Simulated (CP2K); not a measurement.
# SiH4S (sulfanylsilane): GFN1-xTB

Aim: the energy difference between two shapes of SiH4S (sulfanylsilane) at GFN1-xTB, from 2 runs. 

The calculation is run with CP2K 2026.2.

1 further run of the same task is left out (set aside as unsound or not needed).

## 1. Starting point

SiH4S has 6 atoms, charge 0, and is taken as a singlet. As SMILES, `[SiH3]S`. Geometry: relaxed at PBE0-D4/def2-TZVP.

Bond lengths: Si1–S2 2.137 Å, Si1–H3 1.485 Å, Si1–H4 1.482 Å, Si1–H5 1.485 Å, S2–H6 1.344 Å. Angles: Si1–S2–H6 94.7°, S2–Si1–H3 111.6°, S2–Si1–H4 104.8°, S2–Si1–H5 111.6°, H3–Si1–H4 110.0°, H3–Si1–H5 108.8°, H4–Si1–H5 110.0°.

## 2. Energy and forces at GFN1-xTB

qs.inp

```
&GLOBAL
 PROJECT qs
 RUN_TYPE ENERGY_FORCE
 PRINT_LEVEL MEDIUM
&END

&FORCE_EVAL
 METHOD QS
 &DFT
  CHARGE 0
  MULTIPLICITY 1
  &QS
   METHOD XTB
   EPS_DEFAULT 1.0E-10
   &XTB
    GFN_TYPE 1
    CHECK_ATOMIC_CHARGES F
   &END
  &END
  &POISSON
   PERIODIC NONE
   POISSON_SOLVER ANALYTIC
  &END
  &SCF
   SCF_GUESS ATOMIC
   EPS_SCF 1.0E-07
   MAX_SCF 100
   ADDED_MOS 2
   &DIAGONALIZATION
    ALGORITHM STANDARD
   &END
   &MIXING
    METHOD BROYDEN_MIXING
    ALPHA 0.2
    NBUFFER 8
   &END
   &SMEAR ON
    METHOD FERMI_DIRAC
    ELECTRONIC_TEMPERATURE [K] 300
   &END
  &END
  &PRINT
   &MOMENTS
    PERIODIC F
    REFERENCE COM
    MAX_MOMENT 1
   &END
   &MO ON
    ENERGIES T
    OCCUPATION_NUMBERS T
    NDIGITS 6
    &EACH
     QS_SCF 0
    &END
    ADD_LAST NUMERIC
   &END
   &HIRSHFELD OFF
   &END
  &END
 &END
 &SUBSYS
  &CELL
   ABC [angstrom] 10.5 10.9 11.1
   PERIODIC NONE
  &END
  &COORD
   Si    -0.169800    -0.263400    -0.436000
   S      0.907300    -0.012600     1.392800
   H     -1.629800    -0.074300    -0.241600
   H      0.108600    -1.658300    -0.852500
   H      0.299800     0.681200    -1.481100
   H      0.526100     1.263300     1.572300
  &END
  &TOPOLOGY
   &CENTER_COORDINATES
   &END
  &END
 &END
 &PRINT
  &FORCES ON
  &END
 &END
&END
```

Command:

```sh
OMP_NUM_THREADS=1 cp2k.psmp qs.inp > qs.out
```

The log of the run:

```text
CP2K| version string:                                       CP2K version 2026.2
[...]
 GLOBAL| Method name                                                        CP2K
[...]
 GLOBAL| Run type                                                   ENERGY_FORCE
[...]
                             - Atoms:                                          6
[...]
                             - Spherical basis functions:                     26
[...]
 Number of electrons:                                                         14
[...]
     1 NoMix/Diag. 0.20E+00    0.0     0.32617826        -7.7381691980 -7.74E+00
[...]
    28 Broy./Diag. 0.20E+00    0.0     0.00000010        -7.7595640575 -5.00E-08
  *** SCF run converged in    28 steps ***
[...]
  Fermi energy:                                                -0.23567140478250
[...]
 TB_DIPOLE| Moment [Debye]         -0.15018232       0.97137959       0.35480302
 TB_DIPOLE| Derivative [a.u.]       0.00000000       0.00000000       0.00000000
[...]
 ENERGY| Total FORCE_EVAL ( QS ) energy [hartree]             -7.759564052115114
 FORCES| Atomic forces [hartree/bohr]
 FORCES|   Atom     x               y               z               |f|
 FORCES|      1  7.98422092E-03  1.54224631E-04  1.25281796E-02   1.48568790E-02
 FORCES|      2 -1.46053626E-02  6.56825759E-03 -1.87594141E-02   2.46652436E-02
 FORCES|      3  1.02759955E-02 -1.53179458E-03 -2.70873435E-03   1.07368393E-02
 FORCES|      4 -2.68598226E-03  1.02621630E-02  2.07012146E-03   1.08079551E-02
 FORCES|      5 -4.30407253E-03 -7.24095879E-03  6.64466458E-03   1.07288439E-02
 FORCES|      6  3.33520102E-03 -8.21189188E-03  2.25182838E-04   8.86619656E-03
 FORCES| Sum    -1.47451495E-17  4.51028104E-17 -2.26056153E-17
 FORCES| Total atomic force                                       5.25613621E-17
[...]
```

Wall time 0.52 s (1 thread of Arm Neoverse N1, shared host); peak memory 0.15 GiB.

## 3. The distorted shape at the same level

run.inp

```
&GLOBAL
  PROJECT run
  RUN_TYPE ENERGY_FORCE
  PRINT_LEVEL MEDIUM
&END GLOBAL

&FORCE_EVAL
  METHOD QUICKSTEP
  &DFT
    &QS
      METHOD XTB
      EPS_DEFAULT 1.0E-10
      &XTB
        GFN_TYPE 1
        CHECK_ATOMIC_CHARGES F
      &END XTB
    &END QS
    &POISSON
      PERIODIC NONE
      POISSON_SOLVER ANALYTIC
    &END POISSON
    ! SCF settings
    &SCF
      SCF_GUESS ATOMIC
      EPS_SCF 1.0E-07
      MAX_SCF 100
      ADDED_MOS 2
      &DIAGONALIZATION
        ALGORITHM STANDARD
      &END DIAGONALIZATION
      &MIXING
        METHOD BROYDEN_MIXING
        ALPHA 0.2
        NBUFFER 8
      &END MIXING
      &SMEAR ON
        METHOD FERMI_DIRAC
        ELECTRONIC_TEMPERATURE [K] 300
      &END SMEAR
    &END SCF
    ! extra output
    &PRINT
      &MOMENTS
        PERIODIC F
        REFERENCE COM
        MAX_MOMENT 1
      &END MOMENTS
      &MO ON
        ENERGIES T
        OCCUPATION_NUMBERS T
        NDIGITS 6
        &EACH
          QS_SCF 0
        &END EACH
        ADD_LAST NUMERIC
      &END MO
      &HIRSHFELD OFF
      &END HIRSHFELD
    &END PRINT
  &END DFT
  ! atoms, cell and kinds
  &SUBSYS
    ! box in angstrom
    &CELL
      ABC 10.5 10.9 11.1
      PERIODIC NONE
    &END CELL
    &COORD
      Si    -0.171045    -0.284733    -0.430565
      S      0.879632    -0.041466     1.411098
      H     -1.635589    -0.089829    -0.279018
      H      0.075107    -1.654367    -0.824701
      H      0.313009     0.714662    -1.476062
      H      0.534863     1.233756     1.598466
    &END COORD
    &TOPOLOGY
      &CENTER_COORDINATES
      &END CENTER_COORDINATES
    &END TOPOLOGY
  &END SUBSYS
  &PRINT
    &FORCES ON
    &END FORCES
  &END PRINT
&END FORCE_EVAL
```

Command:

```sh
OMP_NUM_THREADS=1 cp2k.psmp run.inp > run.out
```

The log of the run:

```text
CP2K| version string:                                       CP2K version 2026.2
[...]
 GLOBAL| Method name                                                        CP2K
[...]
 GLOBAL| Run type                                                   ENERGY_FORCE
[...]
                             - Atoms:                                          6
[...]
                             - Spherical basis functions:                     26
[...]
 Number of electrons:                                                         14
[...]
     1 NoMix/Diag. 0.20E+00    0.0     0.32092756        -7.7380070989 -7.74E+00
[...]
    35 Broy./Diag. 0.20E+00    0.0     0.00000003        -7.7589559129 -5.05E-09
  *** SCF run converged in    35 steps ***
[...]
  Fermi energy:                                                -0.23499633051137
[...]
 TB_DIPOLE| Moment [Debye]         -0.10604905       0.89363409       0.39310219
 TB_DIPOLE| Derivative [a.u.]       0.00000000       0.00000000       0.00000000
[...]
 ENERGY| Total FORCE_EVAL ( QS ) energy [hartree]             -7.758955908157263
 FORCES| Atomic forces [hartree/bohr]
 FORCES|   Atom     x               y               z               |f|
 FORCES|      1  6.85070162E-03  1.72821458E-02  8.93120553E-03   2.06245269E-02
 FORCES|      2 -1.27476368E-02  2.89299953E-03 -1.87049878E-02   2.28199093E-02
 FORCES|      3  9.98050385E-03 -8.17167045E-04 -1.59188721E-03   1.01396412E-02
 FORCES|      4  8.60162567E-04  4.57432972E-04 -1.94149339E-03   2.17221572E-03
 FORCES|      5 -6.84799143E-03 -1.51120866E-02  1.29554470E-02   2.10502673E-02
 FORCES|      6  1.90426017E-03 -4.70332470E-03  3.51715841E-04   5.08637141E-03
 FORCES| Sum     5.48606299E-17 -1.21430643E-17 -9.88250280E-17
 FORCES| Total atomic force                                       1.13681700E-16
[...]
```

Wall time 0.54 s (1 thread of Arm Neoverse N1, shared host); peak memory 0.15 GiB.

## 4. Results

Level: GFN1-xTB.

```
                                                  quantity         value
                                 first shape: total energy   -7.75956 Eh
    first shape: dipole moment (from atomic charges alone)        1.04 D
                                  first shape: HOMO energy     -11.73 eV
                                  first shape: LUMO energy      -5.50 eV
                                first shape: HOMO–LUMO gap       6.23 eV
                            first shape: dispersion energy  -3.97 kJ/mol
                     first shape: largest force on an atom    1.268 eV/Å
                             distorted shape: total energy   -7.75896 Eh
distorted shape: dipole moment (from atomic charges alone)        0.98 D
                              distorted shape: HOMO energy     -11.74 eV
                              distorted shape: LUMO energy      -5.48 eV
                            distorted shape: HOMO–LUMO gap       6.25 eV
                        distorted shape: dispersion energy  -3.97 kJ/mol
                 distorted shape: largest force on an atom    1.173 eV/Å
                    energy change with the atoms displaced      0.017 eV
```

With the atoms displaced the energy rises by 0.02 eV (0.4 kcal/mol). The first shape isn't relaxed at this level, so the change isn't measured from a minimum. The largest force (first shape) is 1.27 eV/Å: the shape isn't a stationary point for this species at this level. The dipole (first shape) comes from point charges on the atoms alone, without atomic dipoles, so it is partial. The dipole (distorted shape) comes from point charges on the atoms alone, without atomic dipoles, so it is partial.
